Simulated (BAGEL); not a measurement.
**C2H7Si (SMILES C[SiH]C) at UHF/6-31G(d) (density fitting with qzvpp-jkfit, spherical functions)**

What is the energy change on altering one bond length of C2H7Si at UHF/6-31G* (density fitting with qzvpp-jkfit, spherical functions)? 

The calculation is run with BAGEL 1.2.2.

1 further run of the same task is left out (set aside as unsound or not needed).

### 1 The molecule

The species is C2H7Si (10 atoms), meant as a doublet with charge 0. SMILES: `C[SiH]C`. The coordinates come from a PBE0-D4/def2-TZVP relaxation.

Bond lengths: C1–Si2 1.877 Å, Si2–C3 1.877 Å, C1–H4 1.095 Å, C1–H5 1.092 Å, C1–H6 1.092 Å, Si2–H7 1.495 Å, C3–H8 1.092 Å, C3–H9 1.092 Å, C3–H10 1.095 Å. Some angles: C1–Si2–C3 111.8°, C1–Si2–H7 110.2°, C3–Si2–H7 110.2°, Si2–C1–H4 110.5°, Si2–C1–H5 111.1°, Si2–C1–H6 111.0°, Si2–C3–H8 111.0°, Si2–C3–H9 111.1°, Si2–C3–H10 110.5°, H4–C1–H5 108.0°.

### 2 The energy at UHF/6-31G(d) (density fitting with qzvpp-jkfit, spherical functions)

Input file input.json:

```json
{ "bagel": [

{
  "title": "molecule",
  "basis": "6-31gs.json",
  "df_basis": "qzvpp-jkfit",
  "angstrom": true,
  "geometry": [
    { "atom": "C", "xyz": [   -1.065300,    0.729000,   -0.876200 ] },
    { "atom": "Si", "xyz": [    0.579500,    0.676400,    0.026300 ] },
    { "atom": "C", "xyz": [    0.745000,   -0.863300,    1.086800 ] },
    { "atom": "H", "xyz": [   -1.173700,   -0.143700,   -1.529000 ] },
    { "atom": "H", "xyz": [   -1.145400,    1.625300,   -1.494500 ] },
    { "atom": "H", "xyz": [   -1.899100,    0.727900,   -0.170400 ] },
    { "atom": "H", "xyz": [    1.707100,    0.752000,   -0.952200 ] },
    { "atom": "H", "xyz": [   -0.043500,   -0.905000,    1.841800 ] },
    { "atom": "H", "xyz": [    1.708100,   -0.884600,    1.600600 ] },
    { "atom": "H", "xyz": [    0.670300,   -1.765000,    0.469600 ] }
  ]
},
{
  "title": "uhf",
  "charge": 0,
  "nopen": 1
},
{
  "title": "print",
  "file": "orbitals.molden",
  "orbitals": true
}

]}
```

The basis set 6-31G* is read from a file made from the Basis Set Exchange's data (not shown).

Launch:

```console
BAGEL_NUM_THREADS=1 BAGEL input.json > input.out
```

Output:

```text
* using 1 threads per process

  ===============================================================
  ===============================================================

  *** Geometry ***

  { "atom" : "C", "xyz" : [     -2.013125,      1.377610,     -1.655778 ] },
  { "atom" : "Si", "xyz" : [      1.095096,      1.278211,      0.049700 ] },
  { "atom" : "C", "xyz" : [      1.407846,     -1.631401,      2.053754 ] },
  { "atom" : "H", "xyz" : [     -2.217972,     -0.271554,     -2.889391 ] },
  { "atom" : "H", "xyz" : [     -2.164492,      3.071372,     -2.824196 ] },
  { "atom" : "H", "xyz" : [     -3.588779,      1.375532,     -0.322009 ] },
  { "atom" : "H", "xyz" : [      3.225951,      1.421074,     -1.799397 ] },
  { "atom" : "H", "xyz" : [     -0.082203,     -1.710202,      3.480498 ] },
  { "atom" : "H", "xyz" : [      3.227841,     -1.671652,      3.024696 ] },
  { "atom" : "H", "xyz" : [      1.266683,     -3.335367,      0.887415 ] },

  Number of auxiliary basis functions:      404

  Since a DF basis is specified, we compute 2- and 3-index integrals:
    o Being stored without compression. Storage requirement is 0.012 GB

  Number of basis functions:       60
  Number of electrons      :       33

    * METHOD: MOLECULE                             0.15

  *** Open-shell HF ***

  === Nuclear Repulsion ===
   105.4280848282

      * DIIS with orbital gradients will be used.

  === UHF iteration (6-31gs.json) ===
      0       -368.58923952          0.03343890           0.05
      1       -368.67975511          0.01253898           0.05
      2       -368.69262727          0.00532034           0.05
      3       -368.69509712          0.00109073           0.05
      4       -368.69537480          0.00018212           0.05
      5       -368.69539894          0.00005207           0.05
      6       -368.69540328          0.00001793           0.05
      7       -368.69540453          0.00000689           0.05
      8       -368.69540488          0.00000210           0.05
      9       -368.69540493          0.00000066           0.05
     10       -368.69540493          0.00000020           0.05
     11       -368.69540493          0.00000005           0.05
     12       -368.69540494          0.00000002           0.05
     13       -368.69540494          0.00000001           0.05
     14       -368.69540494          0.00000001           0.05
    * SCF iteration converged.

    * S^2 (UHF) is 0.7529

    * Permanent dipole moment:
           (    0.208810,     0.166099,    -0.057783) a.u.

    * METHOD: UHF                                  0.87

    * METHOD: PRINT                                0.01

  ===============================================================
```

It took 1.2 s on 1 thread of Arm Neoverse V1, shared host.

### 3 The distorted shape at the same level

Input file hf.json:

```json
{ "bagel" : [

{
  "title" : "molecule",
  "basis" : "6-31gs.json",
  "df_basis" : "qzvpp-jkfit",
  "angstrom" : true,
  "geometry" : [
    { "atom" : "C", "xyz" : [   -1.546863,    0.739650,   -1.133107 ] },
    { "atom" : "Si", "xyz" : [    0.097937,    0.687050,   -0.230607 ] },
    { "atom" : "C", "xyz" : [    0.263437,   -0.852650,    0.829893 ] },
    { "atom" : "H", "xyz" : [   -1.655263,   -0.133050,   -1.785907 ] },
    { "atom" : "H", "xyz" : [   -1.626963,    1.635950,   -1.751407 ] },
    { "atom" : "H", "xyz" : [   -2.380663,    0.738550,   -0.427307 ] },
    { "atom" : "H", "xyz" : [    1.225537,    0.762650,   -1.209107 ] },
    { "atom" : "H", "xyz" : [   -0.525063,   -0.894350,    1.584893 ] },
    { "atom" : "H", "xyz" : [    1.708100,   -0.884600,    1.600600 ] },
    { "atom" : "H", "xyz" : [    0.188737,   -1.754350,    0.212693 ] }
  ]
},
{
  "title" : "uhf",
  "nopen" : 1
},
{
  "title" : "print",
  "file" : "orbitals.molden",
  "orbitals" : true
}

]}
```

The basis set 6-31G* is read from a file made from the Basis Set Exchange's data (not shown).

Launch:

```console
BAGEL_NUM_THREADS=1 BAGEL hf.json > hf.out
```

Output:

```text
* using 1 threads per process

  ===============================================================
  ===============================================================

  *** Geometry ***

  { "atom" : "C", "xyz" : [     -2.923147,      1.397736,     -2.141262 ] },
  { "atom" : "Si", "xyz" : [      0.185074,      1.298336,     -0.435784 ] },
  { "atom" : "C", "xyz" : [      0.497824,     -1.611275,      1.568270 ] },
  { "atom" : "H", "xyz" : [     -3.127994,     -0.251428,     -3.374875 ] },
  { "atom" : "H", "xyz" : [     -3.074514,      3.091497,     -3.309680 ] },
  { "atom" : "H", "xyz" : [     -4.498801,      1.395657,     -0.807493 ] },
  { "atom" : "H", "xyz" : [      2.315929,      1.441200,     -2.284881 ] },
  { "atom" : "H", "xyz" : [     -0.992225,     -1.690077,      2.995014 ] },
  { "atom" : "H", "xyz" : [      3.227841,     -1.671652,      3.024696 ] },
  { "atom" : "H", "xyz" : [      0.356661,     -3.315241,      0.401932 ] },

  Number of auxiliary basis functions:      404

  Since a DF basis is specified, we compute 2- and 3-index integrals:
    o Being stored without compression. Storage requirement is 0.012 GB

  Number of basis functions:       60
  Number of electrons      :       33

    * METHOD: MOLECULE                             0.15

  *** Open-shell HF ***

  === Nuclear Repulsion ===
   103.7753946975

      * DIIS with orbital gradients will be used.

  === UHF iteration (6-31gs.json) ===
      0       -368.50555707          0.03283267           0.05
      1       -368.59324460          0.01336800           0.05
      2       -368.60733518          0.00643113           0.05
      3       -368.61079304          0.00124479           0.05
      4       -368.61115201          0.00029925           0.05
      5       -368.61117765          0.00011733           0.05
      6       -368.61119008          0.00002421           0.05
      7       -368.61119176          0.00000944           0.05
      8       -368.61119232          0.00000392           0.05
      9       -368.61119250          0.00000167           0.05
     10       -368.61119260          0.00000082           0.05
     11       -368.61119266          0.00000053           0.05
     12       -368.61119271          0.00000045           0.05
     13       -368.61119279          0.00000041           0.05
     14       -368.61119289          0.00000040           0.05
     15       -368.61119302          0.00000039           0.05
     16       -368.61119323          0.00000038           0.05
     17       -368.61119340          0.00000038           0.05
     18       -368.61119400          0.00000036           0.05
     19       -368.61119449          0.00000036           0.05
     20       -368.61119448          0.00000035           0.05
     21       -368.61119525          0.00000062           0.05
     22       -368.61119556          0.00000145           0.05
     23       -368.61119552          0.00000051           0.05
     24       -368.61119581          0.00000070           0.05
     25       -368.61119577          0.00000017           0.05
     26       -368.61119586          0.00000038           0.05
     27       -368.61119587          0.00000004           0.05
     28       -368.61119587          0.00000002           0.05
     29       -368.61119587          0.00000001           0.05
     30       -368.61119587          0.00000001           0.05
    * SCF iteration converged.

    * S^2 (UHF) is 0.7549

    * Permanent dipole moment:
           (    0.451184,     0.130135,     0.095800) a.u.

    * METHOD: UHF                                  1.74

    * METHOD: PRINT                                0.01

  ===============================================================
```

Wall time 2 s (1 thread of Arm Neoverse V1, shared host).

### 4 What came out

Level: UHF/6-31G* (density fitting with qzvpp-jkfit, spherical functions).

| quantity | value |
| --- | --- |
| first shape: total energy | -368.69540 Eh |
| first shape: dipole moment | 0.69 D |
| first shape: ⟨S²⟩ | 0.753 |
| distorted shape: total energy | -368.61120 Eh |
| distorted shape: dipole moment | 1.22 D |
| distorted shape: ⟨S²⟩ | 0.755 |
| energy change with the C3–H9 bond stretched from 1.092 to 1.638 Å | 2.291 eV |

In words: With the C3–H9 bond stretched from 1.092 to 1.638 Å the energy rises by 2.29 eV (53 kcal/mol). The first shape isn't relaxed at this level, so the change isn't measured from a minimum.
